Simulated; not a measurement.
Spectroscopic constants of Li₂, closed-shell singlet (the spin of the measured ground state).

Constants: fifth-degree fit in 1/R to seven points, most abundant isotopes. Runs in def2 and cc sets follow the lowest solution found near the PBE0 minimum. The singlet is held restricted. HF and MP2 rows in def2 and cc sets belong to the determinant that coupled cluster picked by its CCSD energy.

Correlated levels freeze the cores.

Programs: an electronic-structure code. Values without a source in brackets are computed.

Energies at MP2/aug-cc-pVQZ:

```tsv
R (Å)	E (hartree)
2.544871	-14.89265324
2.613282	-14.89341642
2.676219	-14.89381681
2.747366	-14.89396451
2.818513	-14.89383024
2.900606	-14.89337508
2.996381	-14.89250313
```

Q: With a reduced mass of 3.5080 u, find the minimum, the force constant and the constants.

A: A fifth-degree polynomial in 1/R puts the minimum at r_e = 2.7473 Å with force constant 24.3 N/m. Then ω_e = (1/2πc)√(k/μ) = 343 cm⁻¹ and B_e = h/(8π²cμr_e²) = 0.6367 cm⁻¹; the cubic and quartic terms give α_e = 0.0062 and ω_e x_e = 2.1 cm⁻¹.

Doubts at one or more of the structures used: a restricted determinant that unrestricted orbitals would lower (MP2/aug-cc-pVQZ).
